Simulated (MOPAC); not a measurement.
# C6H12 (SMILES CC/C=C/CC) at MNDOD

Aim: the adiabatic ionisation energy of C6H12 at MNDOD, from 2 runs. 

The calculation is run with MOPAC 23.2.5.

4 further runs of the same task are left out: 1 that didn't finish, 3 set aside as unsound or not needed.

## (1) The molecule

The species is C6H12 (18 atoms), meant as a singlet with charge 0. As SMILES, `CC/C=C/CC`. All atoms were displaced at random from a relaxed shape. The run starts from this shape.

Some bond lengths: C1–C2 1.527 Å, C2–C3 1.475 Å, C3–C4 1.332 Å, C4–C5 1.502 Å, C5–C6 1.513 Å, C1–H7 1.091 Å, C1–H8 1.073 Å, C1–H9 1.113 Å, C2–H10 1.107 Å, C2–H11 1.115 Å, C3–H12 1.080 Å, C4–H13 1.098 Å, C5–H14 1.096 Å, C5–H15 1.092 Å, C6–H16 1.097 Å, C6–H17 1.105 Å. Some angles: C1–C2–C3 114.0°, C2–C3–C4 125.1°, C3–C4–C5 125.3°, C4–C5–C6 113.3°, C1–C2–H10 109.0°, C1–C2–H11 108.4°, C3–C2–H10 110.4°, C3–C2–H11 109.2°, C2–C1–H7 112.6°, C2–C1–H8 111.1°.

## (2) A structure relaxation at MNDOD

mol.mop

```
MNDOD DISP GRADIENTS EF CYCLES=300 GNORM=0.02 PRECISE AUX(PRECISION=9) THREADS=1


C -1.114703 1 -2.575649 1 -0.376360 1
C 0.096477 1 -1.799741 1 -0.887607 1
C 0.526769 1 -0.706087 1 0.003457 1
C 0.562655 1 0.582980 1 -0.329867 1
C 0.939045 1 1.708536 1 0.591287 1
C -0.169016 1 2.721569 1 0.781887 1
H -1.396869 1 -3.395556 1 -1.038537 1
H -0.931899 1 -2.976029 1 0.602580 1
H -1.994447 1 -1.898770 1 -0.301464 1
H -0.126939 1 -1.409099 1 -1.898586 1
H 0.940387 1 -2.515268 1 -1.024280 1
H 0.773936 1 -0.979511 1 1.018906 1
H 0.263199 1 0.871635 1 -1.345843 1
H 1.250457 1 1.277889 1 1.549700 1
H 1.821885 1 2.203710 1 0.180720 1
H -0.488795 1 3.132401 1 -0.183552 1
H 0.158835 1 3.556591 1 1.426887 1
H -1.051330 1 2.247800 1 1.228160 1
```

Command:

```console
$ mopac mol.mop
```

mol.out:

```text
MOPAC v23.2.5
MNDOD CALCULATION RESULTS

 *  MNDOD      - The MNDOD Hamiltonian to be used
 *  PRECISE    - TIGHTER CRITERIA TO BE USED
 *  EF         - USE EF ROUTINE FOR MINIMUM SEARCH
 *  THREADS=1  - MULTI-THREADING NOT USED
 *  CYCLES=    - DO A MAXIMUM OF 300 STEPS
 *  GNORM      - EXIT WHEN GRADIENT NORM DROPS BELOW 0.020
 *  AUX        - OUTPUT AUXILIARY INFORMATION
 *  GRADIENTS  - ALL GRADIENTS TO BE PRINTED
 *  DISP       - PRINT DISPERSION AND HYDROGEN BOND ENERGIES
MNDOD DISP GRADIENTS EF CYCLES=300 GNORM=0.02 PRECISE AUX(PRECISION=9) THREADS=1

   ATOM   CHEMICAL          X               Y               Z
  NUMBER   SYMBOL      (ANGSTROMS)     (ANGSTROMS)     (ANGSTROMS)

     1       C         -1.11470300  *  -2.57564900  *  -0.37636000  *
     2       C          0.09647700  *  -1.79974100  *  -0.88760700  *
     3       C          0.52676900  *  -0.70608700  *   0.00345700  *
[... 14 lines of this table left out ...]
    18       H         -1.05133000  *   2.24780000  *   1.22816000  *

          CARTESIAN COORDINATES

    NO.       ATOM           X           Y           Z

     1         C         -1.1147     -2.5756     -0.3764
     2         C          0.0965     -1.7997     -0.8876
     3         C          0.5268     -0.7061      0.0035
[... 14 lines of this table left out ...]
    18         H         -1.0513      2.2478      1.2282

           Empirical Formula: C6 H12  =    18 atoms

      MOLECULAR POINT GROUP   :   C2

      RHF CALCULATION, NO. OF DOUBLY OCCUPIED LEVELS = 18

          Geometry optimization using EF

          DIAGONAL MATRIX USED AS START HESSIAN

 CYCLE:     1 TIME:   0.000 TIME LEFT:  2.00D  GRAD.:    78.225 HEAT: -11.74375
 CYCLE:     2 TIME:   0.008 TIME LEFT:  2.00D  GRAD.:    97.958 HEAT: -12.09773
 CYCLE:     3 TIME:   0.000 TIME LEFT:  2.00D  GRAD.:    58.530 HEAT: -13.74210
 CYCLE:     4 TIME:   0.008 TIME LEFT:  2.00D  GRAD.:    37.873 HEAT: -14.22713
 CYCLE:     5 TIME:   0.000 TIME LEFT:  2.00D  GRAD.:    37.347 HEAT: -14.33817
 CYCLE:     6 TIME:   0.000 TIME LEFT:  2.00D  GRAD.:    34.188 HEAT: -14.48895
 CYCLE:     7 TIME:   0.000 TIME LEFT:  2.00D  GRAD.:    15.616 HEAT: -14.76505
 CYCLE:     8 TIME:   0.008 TIME LEFT:  2.00D  GRAD.:     9.527 HEAT: -14.84798
 CYCLE:     9 TIME:   0.000 TIME LEFT:  2.00D  GRAD.:    13.304 HEAT: -14.90750
 CYCLE:    10 TIME:   0.000 TIME LEFT:  2.00D  GRAD.:    13.322 HEAT: -15.00972
 CYCLE:    11 TIME:   0.008 TIME LEFT:  2.00D  GRAD.:    14.511 HEAT: -15.04769
 CYCLE:    12 TIME:   0.000 TIME LEFT:  2.00D  GRAD.:    10.860 HEAT: -15.11126
 CYCLE:    13 TIME:   0.000 TIME LEFT:  2.00D  GRAD.:    11.958 HEAT: -15.14769
 CYCLE:    14 TIME:   0.000 TIME LEFT:  2.00D  GRAD.:    13.892 HEAT: -15.16145
 CYCLE:    15 TIME:   0.008 TIME LEFT:  2.00D  GRAD.:     9.835 HEAT: -15.19555
 CYCLE:    16 TIME:   0.000 TIME LEFT:  2.00D  GRAD.:    11.242 HEAT: -15.19837
 CYCLE:    17 TIME:   0.000 TIME LEFT:  2.00D  GRAD.:    10.983 HEAT: -15.20868
 CYCLE:    18 TIME:   0.000 TIME LEFT:  2.00D  GRAD.:     8.043 HEAT: -15.22980
 CYCLE:    19 TIME:   0.008 TIME LEFT:  2.00D  GRAD.:     9.373 HEAT: -15.23256
 CYCLE:    20 TIME:   0.000 TIME LEFT:  2.00D  GRAD.:     4.749 HEAT: -15.25802
 CYCLE:    21 TIME:   0.000 TIME LEFT:  2.00D  GRAD.:     6.309 HEAT: -15.26080
 CYCLE:    22 TIME:   0.000 TIME LEFT:  2.00D  GRAD.:     4.119 HEAT: -15.27448
 CYCLE:    23 TIME:   0.000 TIME LEFT:  2.00D  GRAD.:     3.471 HEAT: -15.28418
 CYCLE:    24 TIME:   0.008 TIME LEFT:  2.00D  GRAD.:     2.366 HEAT: -15.29447
 CYCLE:    25 TIME:   0.000 TIME LEFT:  2.00D  GRAD.:     2.127 HEAT: -15.30320
 CYCLE:    26 TIME:   0.000 TIME LEFT:  2.00D  GRAD.:     3.237 HEAT: -15.31367
 CYCLE:    27 TIME:   0.000 TIME LEFT:  2.00D  GRAD.:     3.029 HEAT: -15.32205
 CYCLE:    28 TIME:   0.000 TIME LEFT:  2.00D  GRAD.:     2.256 HEAT: -15.33228
 CYCLE:    29 TIME:   0.008 TIME LEFT:  2.00D  GRAD.:     3.333 HEAT: -15.34812
 CYCLE:    30 TIME:   0.000 TIME LEFT:  2.00D  GRAD.:     2.967 HEAT: -15.35642
 CYCLE:    31 TIME:   0.000 TIME LEFT:  2.00D  GRAD.:     2.871 HEAT: -15.36944
 CYCLE:    32 TIME:   0.000 TIME LEFT:  2.00D  GRAD.:     2.997 HEAT: -15.39131
 CYCLE:    33 TIME:   0.008 TIME LEFT:  2.00D  GRAD.:     1.686 HEAT: -15.39587
 CYCLE:    34 TIME:   0.000 TIME LEFT:  2.00D  GRAD.:     1.110 HEAT: -15.39877
 CYCLE:    35 TIME:   0.000 TIME LEFT:  2.00D  GRAD.:     1.210 HEAT: -15.40145
 CYCLE:    36 TIME:   0.000 TIME LEFT:  2.00D  GRAD.:     0.902 HEAT: -15.40334
 CYCLE:    37 TIME:   0.000 TIME LEFT:  2.00D  GRAD.:     0.534 HEAT: -15.40421
 CYCLE:    38 TIME:   0.008 TIME LEFT:  2.00D  GRAD.:     0.485 HEAT: -15.40473
 CYCLE:    39 TIME:   0.000 TIME LEFT:  2.00D  GRAD.:     0.633 HEAT: -15.40543
 CYCLE:    40 TIME:   0.000 TIME LEFT:  2.00D  GRAD.:     0.654 HEAT: -15.40616
 CYCLE:    41 TIME:   0.000 TIME LEFT:  2.00D  GRAD.:     0.540 HEAT: -15.40691
 CYCLE:    42 TIME:   0.008 TIME LEFT:  2.00D  GRAD.:     0.501 HEAT: -15.40732
 CYCLE:    43 TIME:   0.000 TIME LEFT:  2.00D  GRAD.:     0.957 HEAT: -15.40867
 CYCLE:    44 TIME:   0.000 TIME LEFT:  2.00D  GRAD.:     0.779 HEAT: -15.40933
 CYCLE:    45 TIME:   0.000 TIME LEFT:  2.00D  GRAD.:     1.014 HEAT: -15.41154
 CYCLE:    46 TIME:   0.008 TIME LEFT:  2.00D  GRAD.:     0.574 HEAT: -15.41221
 CYCLE:    47 TIME:   0.000 TIME LEFT:  2.00D  GRAD.:     0.446 HEAT: -15.41304
 CYCLE:    48 TIME:   0.000 TIME LEFT:  2.00D  GRAD.:     0.647 HEAT: -15.41398
 CYCLE:    49 TIME:   0.000 TIME LEFT:  2.00D  GRAD.:     0.846 HEAT: -15.41547
 CYCLE:    50 TIME:   0.000 TIME LEFT:  2.00D  GRAD.:     0.995 HEAT: -15.41722
 CYCLE:    51 TIME:   0.008 TIME LEFT:  2.00D  GRAD.:     0.875 HEAT: -15.41876
 CYCLE:    52 TIME:   0.000 TIME LEFT:  2.00D  GRAD.:     1.272 HEAT: -15.42275
 CYCLE:    53 TIME:   0.000 TIME LEFT:  2.00D  GRAD.:     1.062 HEAT: -15.42414
 CYCLE:    54 TIME:   0.000 TIME LEFT:  2.00D  GRAD.:     2.280 HEAT: -15.42691
 CYCLE:    55 TIME:   0.008 TIME LEFT:  2.00D  GRAD.:     1.171 HEAT: -15.42987
 CYCLE:    56 TIME:   0.000 TIME LEFT:  2.00D  GRAD.:     0.628 HEAT: -15.43131
 CYCLE:    57 TIME:   0.000 TIME LEFT:  2.00D  GRAD.:     0.681 HEAT: -15.43297
 CYCLE:    58 TIME:   0.000 TIME LEFT:  2.00D  GRAD.:     0.787 HEAT: -15.43454
 CYCLE:    59 TIME:   0.000 TIME LEFT:  2.00D  GRAD.:     0.606 HEAT: -15.43537
 CYCLE:    60 TIME:   0.008 TIME LEFT:  2.00D  GRAD.:     0.515 HEAT: -15.43672
 CYCLE:    61 TIME:   0.000 TIME LEFT:  2.00D  GRAD.:     0.489 HEAT: -15.43722
 CYCLE:    62 TIME:   0.000 TIME LEFT:  2.00D  GRAD.:     0.619 HEAT: -15.43798
 CYCLE:    63 TIME:   0.000 TIME LEFT:  2.00D  GRAD.:     0.627 HEAT: -15.43847
 CYCLE:    64 TIME:   0.008 TIME LEFT:  2.00D  GRAD.:     0.477 HEAT: -15.43942
 CYCLE:    65 TIME:   0.000 TIME LEFT:  2.00D  GRAD.:     0.587 HEAT: -15.44029
 CYCLE:    66 TIME:   0.000 TIME LEFT:  2.00D  GRAD.:     1.471 HEAT: -15.44227
 CYCLE:    67 TIME:   0.000 TIME LEFT:  2.00D  GRAD.:     1.066 HEAT: -15.44399
 CYCLE:    68 TIME:   0.008 TIME LEFT:  2.00D  GRAD.:     0.865 HEAT: -15.44679
 CYCLE:    69 TIME:   0.000 TIME LEFT:  2.00D  GRAD.:     1.533 HEAT: -15.45264
 CYCLE:    70 TIME:   0.000 TIME LEFT:  2.00D  GRAD.:     1.896 HEAT: -15.45874
 CYCLE:    71 TIME:   0.000 TIME LEFT:  2.00D  GRAD.:     2.679 HEAT: -15.46372
 CYCLE:    72 TIME:   0.008 TIME LEFT:  2.00D  GRAD.:     1.952 HEAT: -15.46983
 CYCLE:    73 TIME:   0.000 TIME LEFT:  2.00D  GRAD.:     1.626 HEAT: -15.47718
 CYCLE:    74 TIME:   0.000 TIME LEFT:  2.00D  GRAD.:     1.718 HEAT: -15.48094
 CYCLE:    75 TIME:   0.000 TIME LEFT:  2.00D  GRAD.:     1.297 HEAT: -15.48397
 CYCLE:    76 TIME:   0.000 TIME LEFT:  2.00D  GRAD.:     1.427 HEAT: -15.48640
 CYCLE:    77 TIME:   0.008 TIME LEFT:  2.00D  GRAD.:     0.951 HEAT: -15.48728
 CYCLE:    78 TIME:   0.000 TIME LEFT:  2.00D  GRAD.:     1.116 HEAT: -15.48878
 CYCLE:    79 TIME:   0.000 TIME LEFT:  2.00D  GRAD.:     1.281 HEAT: -15.49015
 CYCLE:    80 TIME:   0.000 TIME LEFT:  2.00D  GRAD.:     1.160 HEAT: -15.49142
 CYCLE:    81 TIME:   0.008 TIME LEFT:  2.00D  GRAD.:     1.115 HEAT: -15.49330
 CYCLE:    82 TIME:   0.000 TIME LEFT:  2.00D  GRAD.:     1.075 HEAT: -15.49420
 CYCLE:    83 TIME:   0.000 TIME LEFT:  2.00D  GRAD.:     1.270 HEAT: -15.49448
 CYCLE:    84 TIME:   0.000 TIME LEFT:  2.00D  GRAD.:     0.966 HEAT: -15.49525
 CYCLE:    85 TIME:   0.000 TIME LEFT:  2.00D  GRAD.:     0.418 HEAT: -15.49569
 CYCLE:    86 TIME:   0.008 TIME LEFT:  2.00D  GRAD.:     0.288 HEAT: -15.49582
 CYCLE:    87 TIME:   0.000 TIME LEFT:  2.00D  GRAD.:     0.249 HEAT: -15.49599
 CYCLE:    88 TIME:   0.000 TIME LEFT:  2.00D  GRAD.:     2.974 HEAT: -15.48824
 CYCLE:    89 TIME:   0.000 TIME LEFT:  2.00D  GRAD.:     0.288 HEAT: -15.49593
 CYCLE:    90 TIME:   0.008 TIME LEFT:  2.00D  GRAD.:     0.147 HEAT: -15.49610
 CYCLE:    91 TIME:   0.000 TIME LEFT:  2.00D  GRAD.:     0.131 HEAT: -15.49614
 CYCLE:    92 TIME:   0.000 TIME LEFT:  2.00D  GRAD.:     0.092 HEAT: -15.49614
 CYCLE:    93 TIME:   0.000 TIME LEFT:  2.00D  GRAD.:     0.061 HEAT: -15.49615
 CYCLE:    94 TIME:   0.008 TIME LEFT:  2.00D  GRAD.:     0.045 HEAT: -15.49616
 CYCLE:    95 TIME:   0.000 TIME LEFT:  2.00D  GRAD.:     0.034 HEAT: -15.49616
 CYCLE:    96 TIME:   0.000 TIME LEFT:  2.00D  GRAD.:     0.025 HEAT: -15.49616
 CYCLE:    97 TIME:   0.000 TIME LEFT:  2.00D  GRAD.:     0.016 HEAT: -15.49616

     GRADIENT =  0.01603 IS LESS THAN CUTOFF =  0.02000

 -------------------------------------------------------------------------------
 MNDOD DISP GRADIENTS EF CYCLES=300 GNORM=0.02 PRECISE AUX(PRECISION=9) THREADS=1

     GEOMETRY OPTIMISED USING EIGENVECTOR FOLLOWING (EF).
     SCF FIELD WAS ACHIEVED

                              MNDOD CALCULATION

          FINAL HEAT OF FORMATION =        -15.49616 KCAL/MOL =     -64.83594 KJ/MOL

          TOTAL ENERGY            =     -21634.09458 KCAL/MOL = ELECTRONIC ENERGY + CORE-CORE REPULSION
          ENERGY OF ATOMS         =      21618.59842 KCAL/MOL
                              SUM =        -15.49616 KCAL/MOL
          DISPERSION ENERGY       =          0.00000 KCAL/MOL
                              SUM =        -15.49616 KCAL/MOL = FINAL HEAT OF FORMATION

          TOTAL ENERGY            =       -938.12474 EV
          ELECTRONIC ENERGY       =      -3977.68653 EV
          CORE-CORE REPULSION     =       3039.56179 EV
          COSMO AREA              =        151.57 SQUARE ANGSTROMS
          COSMO VOLUME            =        139.21 CUBIC ANGSTROMS

          GRADIENT NORM           =          0.01603          =       0.00378 PER ATOM
          IONIZATION POTENTIAL    =          9.782940 EV
          HOMO LUMO ENERGIES (EV) =         -9.783  0.981
          NO. OF FILLED LEVELS    =         18
          MOLECULAR WEIGHT        =         84.1608         POINT GROUP:  C2

          MOLECULAR DIMENSIONS (Angstroms)

            Atom       Atom       Distance
            H    17    H     7     7.51403
            H     8    H    13     3.29210
            H    16    H    11     3.13702

          SCF CALCULATIONS        =        106

          WALL-CLOCK TIME         =      0.188 SECONDS
          COMPUTATION TIME        =      0.175 SECONDS

       FINAL  POINT  AND  DERIVATIVES

   PARAMETER     ATOM    TYPE            VALUE        GRADIENT
      1          1  C    CARTESIAN X    -1.204132      0.000365  KCAL/ANGSTROM
      2          1  C    CARTESIAN Y    -2.479930     -0.002481  KCAL/ANGSTROM
      3          1  C    CARTESIAN Z    -0.463701      0.003619  KCAL/ANGSTROM
      4          2  C    CARTESIAN X     0.173477      0.000506  KCAL/ANGSTROM
      5          2  C    CARTESIAN Y    -1.894851      0.001541  KCAL/ANGSTROM
      6          2  C    CARTESIAN Z    -0.791903      0.001198  KCAL/ANGSTROM
      7          3  C    CARTESIAN X     0.545110      0.000751  KCAL/ANGSTROM
      8          3  C    CARTESIAN Y    -0.698349      0.000594  KCAL/ANGSTROM
      9          3  C    CARTESIAN Z     0.041654     -0.000863  KCAL/ANGSTROM
     10          4  C    CARTESIAN X     0.561853      0.000783  KCAL/ANGSTROM
     11          4  C    CARTESIAN Y     0.581933     -0.001990  KCAL/ANGSTROM
     12          4  C    CARTESIAN Z    -0.374637     -0.000565  KCAL/ANGSTROM
     13          5  C    CARTESIAN X     0.966045      0.000048  KCAL/ANGSTROM
     14          5  C    CARTESIAN Y     1.774636      0.001076  KCAL/ANGSTROM
     15          5  C    CARTESIAN Z     0.449180     -0.003611  KCAL/ANGSTROM
     16          6  C    CARTESIAN X    -0.209752     -0.003210  KCAL/ANGSTROM
     17          6  C    CARTESIAN Y     2.645003     -0.003305  KCAL/ANGSTROM
     18          6  C    CARTESIAN Z     0.905035      0.003768  KCAL/ANGSTROM
     19          7  H    CARTESIAN X    -1.406679      0.000294  KCAL/ANGSTROM
     20          7  H    CARTESIAN Y    -3.366274     -0.003784  KCAL/ANGSTROM
     21          7  H    CARTESIAN Z    -1.099475      0.002916  KCAL/ANGSTROM
     22          8  H    CARTESIAN X    -1.271049     -0.002554  KCAL/ANGSTROM
     23          8  H    CARTESIAN Y    -2.804791      0.003340  KCAL/ANGSTROM
     24          8  H    CARTESIAN Z     0.594258     -0.000458  KCAL/ANGSTROM
     25          9  H    CARTESIAN X    -2.013829      0.000422  KCAL/ANGSTROM
     26          9  H    CARTESIAN Y    -1.744699     -0.000346  KCAL/ANGSTROM
     27          9  H    CARTESIAN Z    -0.645497     -0.001458  KCAL/ANGSTROM
     28         10  H    CARTESIAN X     0.208603     -0.001132  KCAL/ANGSTROM
     29         10  H    CARTESIAN Y    -1.648753      0.002303  KCAL/ANGSTROM
     30         10  H    CARTESIAN Z    -1.878439     -0.001114  KCAL/ANGSTROM
     31         11  H    CARTESIAN X     0.948807     -0.000393  KCAL/ANGSTROM
     32         11  H    CARTESIAN Y    -2.682643     -0.001764  KCAL/ANGSTROM
     33         11  H    CARTESIAN Z    -0.637725     -0.001418  KCAL/ANGSTROM
     34         12  H    CARTESIAN X     0.830864     -0.001618  KCAL/ANGSTROM
     35         12  H    CARTESIAN Y    -0.950881      0.002006  KCAL/ANGSTROM
     36         12  H    CARTESIAN Z     1.068743     -0.001198  KCAL/ANGSTROM
     37         13  H    CARTESIAN X     0.276038      0.001402  KCAL/ANGSTROM
     38         13  H    CARTESIAN Y     0.834598      0.001574  KCAL/ANGSTROM
     39         13  H    CARTESIAN Z    -1.401666     -0.000206  KCAL/ANGSTROM
     40         14  H    CARTESIAN X     1.547468      0.004816  KCAL/ANGSTROM
     41         14  H    CARTESIAN Y     1.459348      0.001109  KCAL/ANGSTROM
     42         14  H    CARTESIAN Z     1.346348      0.000690  KCAL/ANGSTROM
     43         15  H    CARTESIAN X     1.665448      0.000576  KCAL/ANGSTROM
     44         15  H    CARTESIAN Y     2.397760      0.001263  KCAL/ANGSTROM
     45         15  H    CARTESIAN Z    -0.157500     -0.001154  KCAL/ANGSTROM
     46         16  H    CARTESIAN X    -0.782177      0.004528  KCAL/ANGSTROM
     47         16  H    CARTESIAN Y     3.045555      0.003208  KCAL/ANGSTROM
     48         16  H    CARTESIAN Z     0.044114      0.000558  KCAL/ANGSTROM
     49         17  H    CARTESIAN X     0.158150     -0.001695  KCAL/ANGSTROM
     50         17  H    CARTESIAN Y     3.510174     -0.003069  KCAL/ANGSTROM
     51         17  H    CARTESIAN Z     1.494068      0.002811  KCAL/ANGSTROM
     52         18  H    CARTESIAN X    -0.913450     -0.003889  KCAL/ANGSTROM
     53         18  H    CARTESIAN Y     2.077332     -0.001276  KCAL/ANGSTROM
     54         18  H    CARTESIAN Z     1.546732     -0.003516  KCAL/ANGSTROM

   ATOM   CHEMICAL          X               Y               Z
  NUMBER   SYMBOL      (ANGSTROMS)     (ANGSTROMS)     (ANGSTROMS)

     1       C         -1.20413166  *  -2.47993028  *  -0.46370149  *
     2       C          0.17347714  *  -1.89485149  *  -0.79190287  *
     3       C          0.54511036  *  -0.69834889  *   0.04165442  *
[... 14 lines of this table left out ...]
    18       H         -0.91345007  *   2.07733153  *   1.54673171  *

                             CARTESIAN COORDINATES

   1    C       -1.204131658    -2.479930282    -0.463701495
   2    C        0.173477138    -1.894851490    -0.791902870
   3    C        0.545110360    -0.698348895     0.041654422
[... 14 lines of this table left out ...]
  18    H       -0.913450070     2.077331525     1.546731711

           Empirical Formula: C6 H12  =    18 atoms

      MOLECULAR POINT GROUP   :   C2

                  EIGENVALUES
 -39.52906 -35.99220 -31.28229 -26.17376 -23.23722 -20.25016 -15.82557 -15.77462
 -14.80335 -14.62391 -13.67931 -13.67261 -13.52821 -13.07374 -12.55792 -12.38954
 -12.05538  -9.78294   0.98117   3.37953   3.65197   3.71675   3.97482   4.21810
   4.31047   4.34033   4.55140   4.59931   4.91912   5.00640   5.46045   5.52839
   5.75288   5.77265   5.94662   6.46738

              NET ATOMIC CHARGES AND DIPOLE CONTRIBUTIONS

  ATOM NO.   TYPE          CHARGE      No. of ELECS.   s-Pop       p-Pop
    1          C           0.031685        3.9683     1.22045     2.74786
    2          C           0.015559        3.9844     1.20683     2.77761
    3          C          -0.092296        4.0923     1.22245     2.86985
[... 14 lines of this table left out ...]
   18          H          -0.004051        1.0041     1.00405
 DIPOLE           X         Y         Z       TOTAL
 POINT-CHG.    -0.090     0.010     0.028     0.095
 HYBRID         0.060    -0.007    -0.018     0.063
 SUM           -0.030     0.003     0.009     0.032

          ATOMIC ORBITAL ELECTRON POPULATIONS

     Atom    s        px        py        pz
    1  C   1.22045   0.91451   0.91611   0.91724
    2  C   1.20683   0.93729   0.91818   0.92214
    3  C   1.22245   1.00113   0.92235   0.94636
    4  C   1.22245   1.00054   0.92266   0.94664
    5  C   1.20683   0.93668   0.91978   0.92115
    6  C   1.22045   0.91550   0.91517   0.91719
    7  H   1.00693
    8  H   1.00477
    9  H   1.00406
   10  H   0.99459
   11  H   0.99379
   12  H   0.95082
   13  H   0.95080
   14  H   0.99459
   15  H   0.99380
   16  H   1.00478
   17  H   1.00693
   18  H   1.00405

 *                    *
 * JOB ENDED NORMALLY *
 *                    *

 TOTAL JOB TIME:             0.19 SECONDS

 == MOPAC DONE ==
```

Wall time 0.22 s (1 thread of Intel Xeon 6975P-C (Granite Rapids), shared host).

Step by step:

```csv
step,energy from the first frame kept (eV),largest force (eV/Å)
0,0.0000,1.4800
4,-0.1125,0.7685
8,-0.1372,0.2931
12,-0.1476,0.2065
16,-0.1503,0.2407
20,-0.1525,0.1344
24,-0.1544,0.0343
28,-0.1563,0.0696
32,-0.1584,0.0303
36,-0.1587,0.0087
40,-0.1589,0.0120
44,-0.1591,0.0156
48,-0.1592,0.0162
52,-0.1596,0.0182
56,-0.1600,0.0115
60,-0.1602,0.0128
64,-0.1603,0.0117
68,-0.1608,0.0251
72,-0.1619,0.0354
76,-0.1623,0.0234
80,-0.1626,0.0207
84,-0.1627,0.0097
88,-0.1627,0.0055
92,-0.1627,0.0013
96,-0.1627,0.0003
```

After the run. Some bond lengths: C1–C2 1.532 Å, C2–C3 1.505 Å, C3–C4 1.346 Å, C4–C5 1.505 Å, C5–C6 1.532 Å, C1–H7 1.109 Å, C1–H8 1.109 Å, C1–H9 1.109 Å, C2–H10 1.115 Å, C2–H11 1.116 Å, C3–H12 1.096 Å, C4–H13 1.096 Å, C5–H14 1.115 Å, C5–H15 1.116 Å, C6–H16 1.109 Å, C6–H17 1.109 Å. Some angles: C1–C2–C3 114.0°, C2–C3–C4 126.0°, C3–C4–C5 126.0°, C4–C5–C6 114.0°, C1–C2–H10 108.7°, C1–C2–H11 109.0°, C3–C2–H10 110.9°, C3–C2–H11 108.2°, C2–C1–H7 110.3°, C2–C1–H8 111.7°.

[end of part 1 of 2]
